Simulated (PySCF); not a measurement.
Computed with PBE-D3(BJ)/def2-TZVP // B3LYP-D3(BJ)/def2-TZVP run with PySCF. Gas-phase values, no solvent. 

Reference species (SMILES): `C1CC=C1` (neutral, multiplicity 1).

- HOMO–LUMO gap = 5.48 eV
- HOMO = -6.05 eV

Changed species: `C1[C@H]2C[C@@H]12`.

What does the change do to the HOMO–LUMO gap and HOMO?

the HOMO–LUMO gap rises by 1.29 eV, to 6.77 eV; the HOMO rises by 0.24 eV, to -5.81 eV.
